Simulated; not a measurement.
## Relaxing Cd3Cu

Level of theory: DFT PBE, scalar-relativistic, plane waves, PAW. Cutoff 420 eV, Γ-centred k mesh, Gaussian smearing, no spin polarisation in the final step.

The start puts Cd3Cu on the BiF3 (D0_3) structure type (Fm-3m, No. 225), with Cu in place of Bi, Cd in place of F, at a guessed volume.

```
Cd Cu
1.0
     0.00000    3.63889    3.63889
     3.63889    0.00000    3.63889
     3.63889    3.63889    0.00000
Cd Cu
3 1
Direct
  0.50000 0.50000 0.50000
  0.25000 0.25000 0.25000
  0.75000 0.75000 0.75000
  0.00000 0.00000 0.00000
```

Cell and atoms relax at zero pressure; the relaxation can't lower the symmetry of the start. After a coarse first stage the cell is made exact in the group found at 0.06 Å.

Energies over the elements count from the elements' standard structures at the same level, with no empirical corrections.

Which crystal results?

It keeps Fm-3m (No. 225). The result has the BiF3 (D0_3) structure. Conventional cell: a = 6.736 Å. Cd on Wyckoff site b (1 atom of the primitive cell) is coordinated by 8 Cd at 2.92 Å and 6 Cu at 3.37 Å; around Cd on Wyckoff site c (2 atoms of the primitive cell) lie 4 Cd at 2.92 Å, 4 Cu at 2.92 Å and 6 Cd at 3.37 Å; Cu is coordinated by 8 Cd at 2.92 Å and 6 Cd at 3.37 Å.

Space group Fm-3m (No. 225). a = 6.736 Å, b = 6.736 Å, c = 6.736 Å, α = 90.00°, β = 90.00°, γ = 90.00°
```
atom site symmetry x y z
  Cd    4b m-3m  0.5000  0.0000  0.0000
  Cd    8c      -43m  0.2500  0.7500  0.7500
  Cu    4a m-3m  0.0000  0.0000  0.0000
```

What are its volume, energy, density and gap?

The volume per atom is 19.10 Å³, the density is 8.71 g/cm³ and the energy over the elements is 0.11 eV/atom. The gap on the 12×12×12 mesh is 0 eV (a metal).

The final run used a 12×12×12 mesh on its 4-atom cell and 0.10 eV smearing. For metals, differences of a few meV/atom aren't resolved. A structure relaxed within its symmetry needn't be a true minimum. The steps took about 60 core-seconds in all.

Cost: 3 runs of about 1 core-minutes in all, on Intel Xeon Platinum 8488C (Sapphire Rapids) (shared hosts).